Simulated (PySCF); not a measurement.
Order these species by their calculated properties.

Each SMILES stands for a single optimised conformer of the isolated species (atoms past krypton carry core potentials, spin–orbit coupling is left out). Electronic properties by PySCF.

Dipoles, sizes and rotational constants follow the conformer. The torsions of the flexible species, by atom-mapped SMILES:
- `[CH3:1][C:2](=[O:3])[N:4]([CH3:5])[CH3:6]`: C1–C2–N4–C5 1°
- `[CH3:1][S@:2](=[O:3])[c:4]1[cH:5][cH:6][cH:7][cH:8][c:9]1[CH2:10][F:11]`: C1–S2–C4–C5 -94°, C8–C9–C10–F11 4°
- `[N:1]#[C:2][C@@H:3]([O:4][SiH3:5])[C:6](=[O:7])[OH:8]`: C2–C3–O4–Si5 97°, C2–C3–C6–O7 -107°, H–O8–C6–C3 -178°
- `[CH3:1][CH2:2][N:3]([CH3:4])[CH:5]=[O:6]`: C1–C2–N3–C4 -79°, C2–N3–C5–O6 -178°
- `[CH3:1]/[N:2]=[CH:3]/[CH2:4][O:5][CH3:6]`: N2–C3–C4–O5 -147°, C3–C4–O5–C6 71°
- `[H]/[N:6]=[C:4](/[CH2:3][O:2][CH3:1])[CH3:5]`: C1–O2–C3–C4 73°, O2–C3–C4–C5 55°

Question: Rank by smallest rotational constant, highest first (PBE0-D3(BJ)/def2-SVP).
A. `C[S@](=O)c1ccccc1CF`
B. `CC(=O)N(C)C`
C. `[H][Ru]([H])(<-[C-]#[O+])(<-[C-]#[O+])(<-[C-]#[O+])<-[C-]#[O+]`
D. `[O]=[Mo-2](=[O])(=[S])=[S]`

Answer: B (2.107 GHz), D (1.463 GHz), C (0.827 GHz), A (0.572 GHz).

Question: Rank by lowest singlet excitation, lowest first (TDDFT wB97X-D/def2-SVPD at GFN2-xTB geometries).
A. `[H]/N=C(\C)COC`
B. `C/N=C/COC`
C. `CCN(C)C=O`
D. `N#C[C@@H](O[SiH3])C(=O)O`

Answer: B (5.06 eV), A (5.24 eV), C (5.82 eV), D (5.93 eV).

Question: Rank by lowest triplet excitation (Tamm–Dancoff), lowest first (TDA wB97X-D/def2-SVPD at GFN2-xTB geometries).
A. `[H]/N=C(\C)COC`
B. `N#C[C@@H](O[SiH3])C(=O)O`
C. `C/N=C/COC`
D. `CCN(C)C=O`

Answer: C (4.32 eV), A (4.54 eV), D (5.18 eV), B (5.46 eV).

Give the two extremes of that set in kJ/mol.

`C/N=C/COC`: 417 kJ/mol; `N#C[C@@H](O[SiH3])C(=O)O`: 527 kJ/mol.

Question: Rank by electronic spatial extent ⟨r²⟩ about the centre of nuclear charge, lowest first (wB97X-D/def2-SVPD at GFN2-xTB geometries).
A. `CCN(C)C=O`
B. `[H]/N=C(\C)COC`
C. `C/N=C/COC`
D. `N#C[C@@H](O[SiH3])C(=O)O`

Answer: B (643 bohr²), A (664 bohr²), C (820 bohr²), D (1116 bohr²).

By how much do the two ends of that ranking differ?

By 473 bohr², between `N#C[C@@H](O[SiH3])C(=O)O` and `[H]/N=C(\C)COC`.

Question: Rank by dipole moment, lowest first (wB97X-D/def2-SVPD at GFN2-xTB geometries).
A. `[H]/N=C(\C)COC`
B. `C/N=C/COC`
C. `CCN(C)C=O`
D. `N#C[C@@H](O[SiH3])C(=O)O`

Answer: B (1.29 D), A (1.54 D), D (3.79 D), C (4.34 D).

Wall time of the runs: TDDFT wB97X-D/def2-SVPD (4 runs, 13 to 15 atoms), 20 to 88 s each on one thread; PBE0-D3(BJ)/def2-SVP geometry optimisation (4 runs, 5 to 20 atoms), 44 s to 2.6 min each on 1 to 2 threads. They ran on various AMD EPYC, Arm Neoverse and Intel Xeon processors (where recorded). The times give a sense of scale, and aren't a controlled comparison. Some hosts were shared with other jobs, which can slow a run.
